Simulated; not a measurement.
Program: an electronic-structure code.

Input file:

```yaml
crystal:
  periodic: [false, false, false]
  atoms:
    - { symbol: B, position_ang: [0.434324, 0.015825, 0.108395] }
    - { symbol: "N", position_ang: [0.72391, -0.016357, 1.472645] }
    - { symbol: H, position_ang: [0.013013, -0.138263, 2.19512] }
    - { symbol: H, position_ang: [1.668142, 0.079927, 1.848652] }
    - { symbol: H, position_ang: [1.346069, 0.165755, -0.684829] }
    - { symbol: H, position_ang: [-0.722258, -0.106887, -0.252383] }
basis:
  gaussian: { orbitals: def2-SVP }
hamiltonian:
  xc: pbe
  dispersion: d4
neb:
  order_check: false
  images: 7
  f_tol: 0.05
  max_iterations: 8
  initial_path: linear
  final_atoms:
    - { symbol: B, position_ang: [0.07061945, 0.36609774, -0.33051798] }
    - { symbol: "N", position_ang: [0.92599498, -0.14330607, 1.00171276] }
    - { symbol: H, position_ang: [0.54764515, -0.74167677, 1.78414967] }
    - { symbol: H, position_ang: [1.18300662, 0.781617, 1.40193811] }
    - { symbol: H, position_ang: [1.82520695, -0.53930001, 0.6970111] }
    - { symbol: H, position_ang: [-1.08927315, 0.27656811, 0.13330634] }
  spring: -5.0
```

Launched with:

```bash
$ dft run input.yaml --threads 1 --pin off --max-ram 2048MiB --backend cpu --events-out ev --progress --plain --runs-dir out
```

Problem. Does this input run?

Solution. The input was rejected before any iteration.

```
Error: invalid value for `neb.spring`: must be finite and > 0; got -5 eV/Å²
```

Timing: the PBE-D4/def2-SVP path search behind this (6 atoms in its input) lasted 0.03 s of wall time on one thread of Arm Neoverse V1. The host was shared, so the time is rough. The program was a development build.
